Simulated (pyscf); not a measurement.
# Four-centre exchange: F–C(F)(SiH₃)–O–SiH₃ + HF → HO–C(F)(F)–SiH₃ + F–SiH₃

Gas phase, singlet surface, charge 0. Bonds broken: O5–Si6, F13–H14. Bonds formed: O5–H14, Si6–F13. Optimised with ωB97X-D3(BJ)/def2-SVP in PySCF.

Transition state (Å):

```xyz
14

Si     0.4959    -0.8231    -1.3755
C     -0.7204    -0.2350     0.0050
F     -0.3264    -0.7180     1.2224
F     -1.9656    -0.7052    -0.2156
O     -0.7998     1.1416     0.0954
Si    -1.4521     2.1092     1.6748
H      0.5416    -2.3058    -1.3342
H     -0.0207    -0.3255    -2.6755
H      1.8209    -0.2263    -1.0603
H     -2.6264     1.1798     1.7084
H     -2.0006     3.4114     1.2301
H     -0.9316     2.0099     3.0637
F      0.3236     2.6484     1.1665
H      0.1009     1.7733     0.3414
```

One imaginary mode, 670i cm⁻¹; descent along it reached the two sides named, in the forms told below.

```json
[
 {"bond": "O5–Si6", "change": "breaks", "reactant side (Å)": "1.718", "saddle": "1.964", "product side": "3.5"},
 {"bond": "F13–H14", "change": "breaks", "reactant side (Å)": "0.937", "saddle": "1.223", "product side": "1.825"},
 {"bond": "O5–H14", "change": "forms", "reactant side (Å)": "1.717", "saddle": "1.127", "product side": "0.971"},
 {"bond": "Si6–F13", "change": "forms", "reactant side (Å)": "3.4", "saddle": "1.924", "product side": "1.653"}
]
```

Electronic energies relative to the separated reactants (kcal/mol):

```json
[
 {"level": "ωB97X-D3(BJ)/def2-TZVP", "barrier": "21.7", "reaction energy": "-11.4", "reverse barrier": "33.0"},
 {"level": "PBE/def2-TZVP", "barrier": "17.1", "reaction energy": "-13.2", "reverse barrier": "30.3"},
 {"level": "r²SCAN/def2-TZVP", "barrier": "18.6", "reaction energy": "-12.8", "reverse barrier": "31.3"},
 {"level": "B3LYP-D3(BJ)/def2-TZVP", "barrier": "21.3", "reaction energy": "-12.0", "reverse barrier": "33.4"},
 {"level": "PBE0-D3(BJ)/def2-TZVP", "barrier": "19.7", "reaction energy": "-11.7", "reverse barrier": "31.4"},
 {"level": "M06-2X/def2-TZVP", "barrier": "21.9", "reaction energy": "-11.5", "reverse barrier": "33.3"},
 {"level": "ωB97M-D3(BJ)/def2-TZVP", "barrier": "20.9", "reaction energy": "-12.4", "reverse barrier": "33.3"},
 {"level": "HF/def2-TZVP", "barrier": "38.2", "reaction energy": "-14.3", "reverse barrier": "52.5"}
]
```

With ωB97M-D3(BJ)/def2-TZVP energies and thermal terms (ideal gas, 1 atm, RRHO with modes under 100 cm⁻¹ raised to 100, one conformer, R ln 2 for chiral ones without a mode under 150 cm⁻¹), in kcal/mol:

| T (K) | ΔH‡ | ΔG‡ | ΔH | ΔG |
|---|---|---|---|---|
| 298 | 20.3 | 31.0 | -11.7 | -12.6 |
| 600 | 19.9 | 42.1 | -12.5 | -13.2 |
| 900 | 19.9 | 53.2 | -13.1 | -13.5 |
| 1200 | 20.3 | 64.3 | -13.5 | -13.5 |

On the reactant side the descent ends in a complex (not fully relaxed), 5.3 kcal/mol under the separated species and 27.0 kcal/mol under the saddle at ωB97X-D3(BJ)/def2-TZVP. F–C(F)(SiH₃)–O–SiH₃ lies 79.3 kcal/mol over its isomer F–CH₂–SiH₂–O–SiH₂–F (electronic energy, ωB97M-D3(BJ)). HO–C(F)(F)–SiH₃ lies 26.6 kcal/mol over its isomer F–CH(F)–O–SiH₃ (electronic energy, ωB97M-D3(BJ)). One saddle was located; it need not be the lowest between these sides.
